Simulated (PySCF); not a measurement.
# BH4O− (SMILES [BH3-]O): B3LYP/STO-6G

What is the vertical ionisation energy of BH4O− at B3LYP/STO-6G? The job is set up through a Python script.

Program for the calculation: PySCF 2.14.0.

7 further runs of the same task are left out: 7 set aside as unsound or not needed.

## 1. The system as given

BH4O− has 6 atoms, charge -1, and is taken as a singlet. As SMILES, `[BH3-]O`. The coordinates come from a GFN2-xTB relaxation.

Bond lengths: B1–O2 1.506 Å, B1–H3 1.247 Å, B1–H4 1.218 Å, B1–H5 1.247 Å, O2–H6 0.957 Å. Angles: B1–O2–H6 105.4°, O2–B1–H3 110.8°, O2–B1–H4 108.0°, O2–B1–H5 110.8°, H3–B1–H4 109.7°, H3–B1–H5 107.7°, H4–B1–H5 109.8°.

## 2. The energy at B3LYP/STO-6G

input.xyz

```xyz
6
BH4O
B     -0.074670    -0.173680    -0.316420
O     -0.013550     1.016190     0.603980
H      1.062740    -0.650510    -0.499740
H     -0.542300     0.195170    -1.379270
H     -0.789000    -1.072510     0.169030
H      0.356770     0.685330     1.422430
```

run.py

```python
from pyscf import gto, dft

molecule = gto.M(
    atom='input.xyz',
    basis='sto-6g',
    verbose=4,
    charge=-1,
    max_memory=1860,
)

calc0 = dft.RKS(molecule)
calc0.xc = 'b3lyp'
calc0.grids.level = 5
calc0.conv_tol = 1e-10
calc0.kernel()
if not calc0.converged:
    calc0 = calc0.newton().run(calc0.mo_coeff, calc0.mo_occ)

e_final = calc0.e_tot
print(f'total energy: {e_final:.8f} hartree')
```

Launch:

```
OMP_NUM_THREADS=1 python run.py
```

The log of the run:

```text
PySCF version 2.14.0

[... 70 lines left out ...]
converged SCF energy = -102.004156676137
total energy: -102.00415668 hartree
```

Wall time 2.9 s (1 thread of Arm Neoverse V1, shared host); peak memory 0.18 GiB.

## 3. Doublet neutral BH4O, same level

job.py

```python
from pyscf import gto, dft

mol = gto.M(
    atom='''
B     -0.074670    -0.173680    -0.316420
O     -0.013550     1.016190     0.603980
H      1.062740    -0.650510    -0.499740
H     -0.542300     0.195170    -1.379270
H     -0.789000    -1.072510     0.169030
H      0.356770     0.685330     1.422430
''',
    charge=0,
    spin=1,
    max_memory=1860,
    verbose=3,
    basis='sto-6g',
)

myscf = dft.UKS(mol, xc='b3lyp')
myscf.grids.level = 5
myscf.conv_tol = 1e-10
myscf.kernel()
if not myscf.converged:
    myscf = myscf.newton().run(myscf.mo_coeff, myscf.mo_occ)

e_final = myscf.e_tot
print('E = %.10f Eh' % e_final)
```

Launch:

```
OMP_NUM_THREADS=1 python job.py
```

The log of the run:

```text
converged SCF energy = -102.029870210254  <S^2> = 0.75371637  2S+1 = 2.0037129
E = -102.0298702103 Eh
```

Wall time 4.8 s (1 thread of Arm Neoverse V1, shared host); peak memory 0.18 GiB.

## 4. Outcome

At B3LYP/STO-6G:

| quantity | value |
| --- | --- |
| singlet BH4O−: total energy | -102.00416 Eh |
| singlet BH4O−: HOMO energy | 4.93 eV |
| singlet BH4O−: LUMO energy | 17.77 eV |
| singlet BH4O−: HOMO–LUMO gap (to an unbound level, set by the basis) | 12.84 eV |
| doublet neutral BH4O: total energy | -102.02987 Eh |
| doublet neutral BH4O: dipole moment | 2.95 D |
| doublet neutral BH4O: HOMO energy (highest over α and β) | -6.37 eV |
| doublet neutral BH4O: LUMO energy (lowest over α and β) | -3.30 eV |
| doublet neutral BH4O: ⟨S²⟩ | 0.754 |
| vertical detachment energy (to the doublet neutral) | -0.700 eV |

What this shows: The species is unbound against losing an electron at this level, by 0.70 eV (−16.1 kcal/mol); missing correlation or diffuse functions can give that sign where the real anion is bound. In a minimal basis such a difference can be off by several eV, whatever the method. The HOMO (singlet BH4O−) lies at positive energy, 4.93 eV; only total energies tell whether the electron is bound.
